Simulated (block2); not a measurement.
# NF3 (nitrogen trifluoride): a chain of runs

We compute a series of 13 runs (DMRG/STO-3G) of F3N. The setting varied is the bond dimension. The job is set up through a Python script.

Program for the calculation: block2 0.5.4.

1 further run of the same task is left out (set aside as unsound or not needed).

## Step 1: The system as given

NF3 has 4 atoms, charge 0, and is taken as a singlet. SMILES: `FN(F)F`. The coordinates come from a PBE0-D4/def2-TZVP relaxation.

Bond lengths: F1–N2 1.360 Å, N2–F3 1.360 Å, N2–F4 1.360 Å. Angles: F1–N2–F3 102.1°, F1–N2–F4 102.1°, F3–N2–F4 102.1°.

## Step 2: The energy at DMRG/STO-3G (start occupation bias 0.3) (run 1)

block2_dmrg.py reads:

```python
import numpy as np
from pyscf import gto, mcscf, mp, scf
from pyblock2._pyscf.ao2mo import integrals as itg
from pyblock2.driver.core import DMRGDriver, SymmetryTypes

geom = [
    ("F", (0.614010, 0.000340, 1.066930)),
    ("N", (0.353420, -0.074150, -0.266250)),
    ("F", (-0.636280, -1.006490, -0.312240)),
    ("F", (-0.331150, 1.080310, -0.488440)),
]
mol = gto.M(
    atom=geom,
    basis="sto-3g",
    charge=0,
    spin=0,
    verbose=4,
)
print("nao = %d" % (mol.nao))
mf = scf.RHF(mol)
mf.conv_tol = 1e-10
mf.max_cycle = 200
mf.kernel()
if not mf.converged:
    mf = mf.newton().run(mf.mo_coeff, mf.mo_occ)
print("SCF energy = %.10f" % (mf.e_tot))
occ_no, mo = mcscf.addons.make_natural_orbitals(mp.MP2(mf, frozen=4).run())
mf.mo_coeff = mo
ncas, n_elec, spin, ecore, h1e, g2e, orb_sym = itg.get_rhf_integrals(mf, ncore=4, ncas=16, pg_symm=False, g2e_symm=1)
dmrg = DMRGDriver(scratch="./tmp", symm_type=SymmetryTypes.SU2, stack_mem=1500 << 20, n_threads=1)
idx = dmrg.orbital_reordering(h1e, g2e, method="fiedler")
print("orbital order:", idx.tolist())
h1e = h1e[np.ix_(idx, idx)]
g2e = g2e[np.ix_(idx, idx, idx, idx)]
orb_sym = np.array(orb_sym)[idx]
dmrg.initialize_system(n_sites=ncas, n_elec=n_elec, spin=spin, orb_sym=orb_sym)
mpo = dmrg.get_qc_mpo(h1e=h1e, g2e=g2e, ecore=ecore, iprint=1)
occs = np.array([1.7] * 13 + [0.3] * 3)[idx]
psi = dmrg.get_random_mps(tag="GS", bond_dim=4, nroots=1, occs=occs)
bond_dims = [4] * 3 + [5] * 4
noises = [0.0001] * 3 + [1e-05] * 4 + [0]
thrds = [1e-07] * 7
e = dmrg.dmrg(mpo, psi, n_sweeps=13, tol=1e-07, bond_dims=bond_dims, noises=noises, thrds=thrds, iprint=1)
ms, dws, es = dmrg.get_dmrg_results()
print("DW = %.3e" % (dws[-1]))
print("E(final) = %.10f" % (e))
dm1 = dmrg.get_1pdm(psi)
print("NOONs =", np.round(np.linalg.eigvalsh(dm1)[::-1], 5).tolist())
c_act = mf.mo_coeff[:, 4:20][:, idx]
dm_ao = c_act @ dm1 @ c_act.T + 2 * mf.mo_coeff[:, :4] @ mf.mo_coeff[:, :4].T
print("dipole moment (debye) =", np.round(scf.hf.dip_moment(mol, dm_ao, verbose=0), 4).tolist())
print("largest bipartite entropy = %.4f" % (max(dmrg.get_bipartite_entanglement(psi))))
csf, coef = dmrg.get_csf_coefficients(psi, cutoff=0.08, iprint=1)
print(f"c0^2 = {np.max(np.abs(coef)) ** 2:.4f}")
ci = mcscf.CASCI(mf, 16, (13, 13))
ci.fix_spin_(ss=0)
ci.fcisolver.conv_tol = 1e-10
ci.fcisolver.max_cycle = 200
ci.kernel()
print(f"E(FCI) = {ci.e_tot:.10f}")
```

Command:

```console
$ python block2_dmrg.py
```

Output:

```text
[INPUT] verbose = 4
[INPUT] num. atoms = 4
[INPUT] num. electrons = 34
[INPUT] charge = 0
[INPUT] spin (= nelec alpha-beta = 2S) = 0
[INPUT] symmetry False subgroup None
[INPUT] Mole.unit = angstrom
[INPUT] Symbol           X                Y                Z      unit          X                Y                Z       unit  Magmom
[INPUT]  1 F      0.614010000000   0.000340000000   1.066930000000 AA    1.160310737744   0.000642506882   2.016205494082 Bohr   0.0
[INPUT]  2 N      0.353420000000  -0.074150000000  -0.266250000000 AA    0.667867006944  -0.140123192136  -0.503139580665 Bohr   0.0
[INPUT]  3 F     -0.636280000000  -1.006490000000  -0.312240000000 AA   -1.202394938538  -1.901990447113  -0.590048085134 Bohr   0.0
[INPUT]  4 F     -0.331150000000   1.080310000000  -0.488440000000 AA   -0.625782806150   2.041490029629  -0.923017828283 Bohr   0.0

nuclear repulsion = 134.276059643879
number of shells = 12
number of NR pGTOs = 60
number of NR cGTOs = 20
basis = sto-3g
ecp = {}
CPU time:         0.41
nao = 20

******** <class 'pyscf.scf.hf.RHF'> ********
method = RHF
initial guess = minao
damping factor = 0
level_shift factor = 0
DIIS = <class 'pyscf.scf.diis.CDIIS'>
diis_start_cycle = 1
diis_space = 8
diis_damp = 0
SCF conv_tol = 1e-10
SCF conv_tol_grad = None
SCF max_cycles = 200
direct_scf = True
direct_scf_tol = 1e-13
chkfile to save SCF result = tmpg2rymg14
max_memory 1800 MB (current use 104 MB)
Set gradient conv threshold to 1e-05
Initial guess from minao.
init E= -347.895987223806
  HOMO = -0.316219964333158  LUMO = 0.257015917787851  gap/eV = 15.59854
cycle= 1 E= -347.513684305405  delta_E= 0.382  |g|= 0.774  |ddm|= 2.76
  HOMO = -0.410995991041697  LUMO = 0.313669792726045  gap/eV = 19.71916
cycle= 2 E= -347.723194118099  delta_E= -0.21  |g|= 0.287  |ddm|= 1.32
  HOMO = -0.386303890487238  LUMO = 0.451452598513353  gap/eV = 22.79652
cycle= 3 E= -347.749602417977  delta_E= -0.0264  |g|= 0.0521  |ddm|= 0.317
  HOMO = -0.391627218518535  LUMO = 0.473808334198352  gap/eV = 23.54970
cycle= 4 E= -347.752085018644  delta_E= -0.00248  |g|= 0.00437  |ddm|= 0.198
  HOMO = -0.389540350527571  LUMO = 0.471115096889089  gap/eV = 23.41963
cycle= 5 E= -347.752097746018  delta_E= -1.27e-05  |g|= 0.00164  |ddm|= 0.00992
  HOMO = -0.389775472771343  LUMO = 0.471252109645778  gap/eV = 23.42975
cycle= 6 E= -347.752100297423  delta_E= -2.55e-06  |g|= 0.000318  |ddm|= 0.00616
  HOMO = -0.389695581533462  LUMO = 0.471219896536211  gap/eV = 23.42670
cycle= 7 E= -347.752100396564  delta_E= -9.91e-08  |g|= 7.14e-05  |ddm|= 0.00116
  HOMO = -0.389699259249021  LUMO = 0.471246267463842  gap/eV = 23.42752
cycle= 8 E= -347.752100400856  delta_E= -4.29e-09  |g|= 9.8e-06  |ddm|= 0.000222
  HOMO = -0.38969472628262  LUMO = 0.471242123101589  gap/eV = 23.42728
cycle= 9 E= -347.752100400926  delta_E= -7.07e-11  |g|= 8.8e-07  |ddm|= 2.81e-05
  HOMO = -0.389694867667955  LUMO = 0.471242212738217  gap/eV = 23.42729
Extra cycle  E= -347.752100400927  delta_E= -9.09e-13  |g|= 2.87e-07  |ddm|= 1.62e-06
converged SCF energy = -347.752100400927
SCF energy = -347.7521004009

******** <class 'pyscf.mp.mp2.RMP2'> ********
nocc = 13, nmo = 16
frozen orbitals 4
max_memory 1800 MB (current use 124 MB)
E(RMP2) = -347.855746140152  E_corr = -0.103645739224849
E(SCS-RMP2) = -347.866335085186  E_corr = -0.114234684259066
E_corr(same-spin) = -0.0117002340124071
E_corr(oppo-spin) = -0.0919455052124419
orbital order: [10, 13, 14, 15, 12, 11, 9, 1, 2, 0, 5, 4, 3, 7, 8, 6]
integral symmetrize error =  0.0
integral cutoff error =  0.0
mpo terms =      37091

Build MPO | Nsites =    16 | Nterms =      37091 | Algorithm = FastBIP | Cutoff = 1.00e-20
 Site =     0 /    16 .. Mmpo =    14 DW = 0.00e+00 NNZ =       14 SPT = 0.0000 Tmvc = 0.001 T = 0.004
 Site =     1 /    16 .. Mmpo =    50 DW = 0.00e+00 NNZ =       56 SPT = 0.9200 Tmvc = 0.002 T = 0.005
 Site =     2 /    16 .. Mmpo =    76 DW = 0.00e+00 NNZ =      891 SPT = 0.7655 Tmvc = 0.002 T = 0.006
 Site =     3 /    16 .. Mmpo =   106 DW = 0.00e+00 NNZ =     1028 SPT = 0.8724 Tmvc = 0.002 T = 0.007
 Site =     4 /    16 .. Mmpo =   144 DW = 0.00e+00 NNZ =     1545 SPT = 0.8988 Tmvc = 0.002 T = 0.008
 Site =     5 /    16 .. Mmpo =   190 DW = 0.00e+00 NNZ =     2097 SPT = 0.9234 Tmvc = 0.002 T = 0.009
 Site =     6 /    16 .. Mmpo =   244 DW = 0.00e+00 NNZ =     2655 SPT = 0.9427 Tmvc = 0.003 T = 0.009
 Site =     7 /    16 .. Mmpo =   306 DW = 0.00e+00 NNZ =     3177 SPT = 0.9574 Tmvc = 0.003 T = 0.009
 Site =     8 /    16 .. Mmpo =   244 DW = 0.00e+00 NNZ =    16175 SPT = 0.7834 Tmvc = 0.003 T = 0.017
 Site =     9 /    16 .. Mmpo =   190 DW = 0.00e+00 NNZ =     2649 SPT = 0.9429 Tmvc = 0.001 T = 0.005
 Site =    10 /    16 .. Mmpo =   144 DW = 0.00e+00 NNZ =     2087 SPT = 0.9237 Tmvc = 0.001 T = 0.004
 Site =    11 /    16 .. Mmpo =   106 DW = 0.00e+00 NNZ =     1546 SPT = 0.8987 Tmvc = 0.001 T = 0.003
 Site =    12 /    16 .. Mmpo =    76 DW = 0.00e+00 NNZ =     1029 SPT = 0.8723 Tmvc = 0.000 T = 0.002
 Site =    13 /    16 .. Mmpo =    50 DW = 0.00e+00 NNZ =      891 SPT = 0.7655 Tmvc = 0.000 T = 0.001
 Site =    14 /    16 .. Mmpo =    14 DW = 0.00e+00 NNZ =       56 SPT = 0.9200 Tmvc = 0.000 T = 0.000
 Site =    15 /    16 .. Mmpo =     1 DW = 0.00e+00 NNZ =       14 SPT = 0.0000 Tmvc = 0.000 T = 0.000
Ttotal =      0.088 Tmvc-total = 0.022 MPO bond dimension =   306 MaxDW = 0.00e+00
NNZ =        35910 SIZE =       352436 SPT = 0.8981

Rank =     0 Ttotal =      0.089 MPO method = FastBipartite bond dimension =     306 NNZ =        35910 SIZE =       352436 SPT = 0.8981

Sweep =    0 | Direction =  forward | Bond dimension =    4 | Noise =  1.00e-04 | Dav threshold =  1.00e-07
Time elapsed =      0.088 | E =    -347.7823840239 | DW = 8.91237e-04

Sweep =    1 | Direction = backward | Bond dimension =    4 | Noise =  1.00e-04 | Dav threshold =  1.00e-07
Time elapsed =      0.183 | E =    -347.8034842139 | DE = -2.11e-02 | DW = 3.83796e-03

Sweep =    2 | Direction =  forward | Bond dimension =    4 | Noise =  1.00e-04 | Dav threshold =  1.00e-07
Time elapsed =      0.276 | E =    -347.8141737202 | DE = -1.07e-02 | DW = 5.84056e-03

Sweep =    3 | Direction = backward | Bond dimension =    5 | Noise =  1.00e-05 | Dav threshold =  1.00e-07
Time elapsed =      0.372 | E =    -347.8114344305 | DE = 2.74e-03 | DW = 4.64935e-04

Sweep =    4 | Direction =  forward | Bond dimension =    5 | Noise =  1.00e-05 | Dav threshold =  1.00e-07
Time elapsed =      0.473 | E =    -347.8116992168 | DE = -2.65e-04 | DW = 5.14716e-04

Sweep =    5 | Direction = backward | Bond dimension =    5 | Noise =  1.00e-05 | Dav threshold =  1.00e-07
Time elapsed =      0.573 | E =    -347.8122752776 | DE = -5.76e-04 | DW = 6.78867e-04

Sweep =    6 | Direction =  forward | Bond dimension =    5 | Noise =  1.00e-05 | Dav threshold =  1.00e-07
Time elapsed =      0.677 | E =    -347.8127141358 | DE = -4.39e-04 | DW = 7.59204e-04

Sweep =    7 | Direction = backward | Bond dimension =    5 | Noise =  0.00e+00 | Dav threshold =  1.00e-08
Time elapsed =      0.774 | E =    -347.8144530874 | DE = -1.74e-03 | DW = 5.69102e-04

Sweep =    8 | Direction =  forward | Bond dimension =    5 | Noise =  0.00e+00 | Dav threshold =  1.00e-08
Time elapsed =      0.873 | E =    -347.8144437929 | DE = 9.29e-06 | DW = 5.64081e-04

Sweep =    9 | Direction = backward | Bond dimension =    5 | Noise =  0.00e+00 | Dav threshold =  1.00e-08
Time elapsed =      0.970 | E =    -347.8147792983 | DE = -3.36e-04 | DW = 5.62529e-04

Sweep =   10 | Direction =  forward | Bond dimension =    5 | Noise =  0.00e+00 | Dav threshold =  1.00e-08
Time elapsed =      1.067 | E =    -347.8147560067 | DE = 2.33e-05 | DW = 5.50645e-04

Sweep =   11 | Direction = backward | Bond dimension =    5 | Noise =  0.00e+00 | Dav threshold =  1.00e-08
Time elapsed =      1.165 | E =    -347.8148771505 | DE = -1.21e-04 | DW = 5.75963e-04

Sweep =   12 | Direction =  forward | Bond dimension =    5 | Noise =  0.00e+00 | Dav threshold =  1.00e-08
Time elapsed =      1.264 | E =    -347.8148361674 | DE = 4.10e-05 | DW = 5.57324e-04

ATTENTION: DMRG is not converged to desired tolerance of 1.00000e-07
DW = 5.573e-04
E(final) = -347.8148361674
NOONs = [1.99987, 1.99986, 1.99986, 1.99985, 1.99982, 1.99978, 1.9997, 1.99969, 1.99846, 1.99493, 1.98886, 1.97755, 1.97584, 0.02923, 0.02472, 0.01198]
dipole moment (debye) = [-0.3267, 0.0604, 0.2195]
largest bipartite entropy = 0.1601
mps center changed (temporarily)
DTRIE T =      0.000
Number of CSF =          2 (cutoff =      0.08)
Sum of weights of included CSF =    0.975473797322276

CSF          0 2000222222222222  =    0.983345278869286
CSF          1 +0+-2-2222222222  =    0.092227218584113
c0^2 = 0.9670

******** <class 'pyscf.mcscf.casci.CASCI'> ********
CAS (13e+13e, 16o), ncore = 4, nvir = 0
natorb = False
canonicalization = True
sorting_mo_energy = False
max_memory 1800 MB (current use 324 MB)
******** <class 'pyscf.fci.addons.SpinPenaltyFCISolver'> ********
max. cycles = 200
conv_tol = 1e-10
davidson only = True
linear dependence = 1e-12
level shift = 0.001
max iter space = 12
max_memory 1800 MB
nroots = 1
pspace_size = 400
spin = None
Density matrix diagonal elements [1.99933438 1.99925459 1.99925458 1.99683656 1.9968363  1.9972338
 1.99561113 1.99230315 1.9923027  1.98695615 1.95682266 1.94981905
 1.9498148  0.06213421 0.06213004 0.06335589]
CASCI converged
CASCI E = -347.895703529483  E(CI) = -157.308505006671  S^2 = 0.0000000
E(FCI) = -347.8957035295
```

Wall time 12 s (1 thread of Intel Xeon Platinum 8488C (Sapphire Rapids), shared host); peak memory 0.37 GiB.

The run stopped without converging.

## Step 3: A single-point energy at DMRG/STO-3G (start occupation bias 0.3) (run 2)

run_dmrg.py reads:

```python
import numpy as np
from pyscf import gto, mcscf, mp, scf
from pyblock2._pyscf.ao2mo import integrals as itg
from pyblock2.driver.core import DMRGDriver, SymmetryTypes

mol = gto.M(atom=[
    ("F", (0.614010, 0.000340, 1.066930)),
    ("N", (0.353420, -0.074150, -0.266250)),
    ("F", (-0.636280, -1.006490, -0.312240)),
    ("F", (-0.331150, 1.080310, -0.488440)),
], basis="sto-3g", spin=0, verbose=3, max_memory=2000)
print("nao = %d" % (mol.nao))
mf = scf.RHF(mol)
mf.conv_tol = 1e-10
mf.max_cycle = 200
mf.kernel()
if not mf.converged:
    mf = mf.newton().run(mf.mo_coeff, mf.mo_occ)
print(f"SCF energy = {mf.e_tot:.10f}")
# rotate to MP2 natural orbitals
occ_no, mo = mcscf.addons.make_natural_orbitals(mp.MP2(mf, frozen=4).run())
mf.mo_coeff = mo
ncas, n_elec, spin, ecore, h1e, g2e, orb_sym = itg.get_rhf_integrals(mf, ncore=4, ncas=16, pg_symm=False, g2e_symm=1)
driver = DMRGDriver(scratch="./tmp", symm_type=SymmetryTypes.SU2, stack_mem=1500 << 20, n_threads=1)
# orbital ordering
idx = driver.orbital_reordering(h1e, g2e, method="fiedler")
print("orbital order:", idx.tolist())
h1e = h1e[np.ix_(idx, idx)]
g2e = g2e[np.ix_(idx, idx, idx, idx)]
orb_sym = np.array(orb_sym)[idx]
driver.initialize_system(n_sites=ncas, n_elec=n_elec, spin=spin, orb_sym=orb_sym)
mpo = driver.get_qc_mpo(h1e=h1e, g2e=g2e, ecore=ecore, iprint=0)
occs = np.array([1.7] * 13 + [0.3] * 3)[idx]
ket = driver.get_random_mps(tag="GS", bond_dim=5, nroots=1, occs=occs)
bond_dims = [5] * 3 + [10] * 4
noises = [0.0001] * 3 + [1e-05] * 4 + [0]
thrds = [1e-07] * 7
e = driver.dmrg(mpo, ket, n_sweeps=13, tol=1e-07, bond_dims=bond_dims, noises=noises, thrds=thrds, iprint=1)
ms, dws, es = driver.get_dmrg_results()
print("DW = %.3e" % (dws[-1]))
print("final energy = %.10f" % (e))
dm1 = driver.get_1pdm(ket)
print("natural occupations =", np.round(np.linalg.eigvalsh(dm1)[::-1], 5).tolist())
c_act = mf.mo_coeff[:, 4:20][:, idx]
dm_ao = c_act @ dm1 @ c_act.T + 2 * mf.mo_coeff[:, :4] @ mf.mo_coeff[:, :4].T
print("dipole / D =", np.round(scf.hf.dip_moment(mol, dm_ao, verbose=0), 4).tolist())
print(f"largest bipartite entropy = {max(driver.get_bipartite_entanglement(ket)):.4f}")
csf, coef = driver.get_csf_coefficients(ket, cutoff=0.1, iprint=1)
print(f"leading coefficient squared = {np.max(np.abs(coef)) ** 2:.4f}")
```

Command:

```console
$ python run_dmrg.py
```

Output:

```text
nao = 20
converged SCF energy = -347.752100400927
SCF energy = -347.7521004009
E(RMP2) = -347.855746140152  E_corr = -0.103645739224849
E(SCS-RMP2) = -347.866335085186  E_corr = -0.114234684259066
orbital order: [10, 13, 14, 15, 12, 11, 9, 1, 2, 0, 5, 4, 3, 7, 8, 6]

Sweep =    0 | Direction =  forward | Bond dimension =    5 | Noise =  1.00e-04 | Dav threshold =  1.00e-07
Time elapsed =      0.096 | E =    -347.8036259306 | DW = 7.10295e-04

Sweep =    1 | Direction = backward | Bond dimension =    5 | Noise =  1.00e-04 | Dav threshold =  1.00e-07
Time elapsed =      0.200 | E =    -347.8225923590 | DE = -1.90e-02 | DW = 6.57002e-03

Sweep =    2 | Direction =  forward | Bond dimension =    5 | Noise =  1.00e-04 | Dav threshold =  1.00e-07
Time elapsed =      0.303 | E =    -347.8271332483 | DE = -4.54e-03 | DW = 5.68157e-03

Sweep =    3 | Direction = backward | Bond dimension =   10 | Noise =  1.00e-05 | Dav threshold =  1.00e-07
Time elapsed =      0.427 | E =    -347.8328614664 | DE = -5.73e-03 | DW = 7.16558e-05

Sweep =    4 | Direction =  forward | Bond dimension =   10 | Noise =  1.00e-05 | Dav threshold =  1.00e-07
Time elapsed =      0.569 | E =    -347.8387708439 | DE = -5.91e-03 | DW = 9.60953e-04

Sweep =    5 | Direction = backward | Bond dimension =   10 | Noise =  1.00e-05 | Dav threshold =  1.00e-07
Time elapsed =      0.707 | E =    -347.8529484825 | DE = -1.42e-02 | DW = 3.67863e-03

Sweep =    6 | Direction =  forward | Bond dimension =   10 | Noise =  1.00e-05 | Dav threshold =  1.00e-07
Time elapsed =      0.846 | E =    -347.8529484910 | DE = -8.49e-09 | DW = 3.67804e-03

Sweep =    7 | Direction = backward | Bond dimension =   10 | Noise =  0.00e+00 | Dav threshold =  1.00e-08
Time elapsed =      0.981 | E =    -347.8574878296 | DE = -4.54e-03 | DW = 3.23134e-03

Sweep =    8 | Direction =  forward | Bond dimension =   10 | Noise =  0.00e+00 | Dav threshold =  1.00e-08
Time elapsed =      1.118 | E =    -347.8574878306 | DE = -1.03e-09 | DW = 3.23136e-03

DW = 3.231e-03
final energy = -347.8574878306
natural occupations = [1.99983, 1.99973, 1.99965, 1.99959, 1.99952, 1.99949, 1.99931, 1.99811, 1.99779, 1.99504, 1.97157, 1.96616, 1.96012, 0.04469, 0.03732, 0.03209]
dipole / D = [-0.3968, 0.1244, 0.2929]
largest bipartite entropy = 0.2982
mps center changed (temporarily)
DTRIE T =      0.000
Number of CSF =          1 (cutoff =       0.1)
Sum of weights of included CSF =    0.942159929231417

CSF          0 2000222222222222  =    0.970649230789072
leading coefficient squared = 0.9422
```

Run time: 2.5 s. Hardware: 1 thread of Intel Xeon Platinum 8488C (Sapphire Rapids), shared host; peak memory 0.3 GiB.

Runs 3 to 9 aren't shown in full; the table further down has their settings and results.

(Continued in part 2 of 3.)
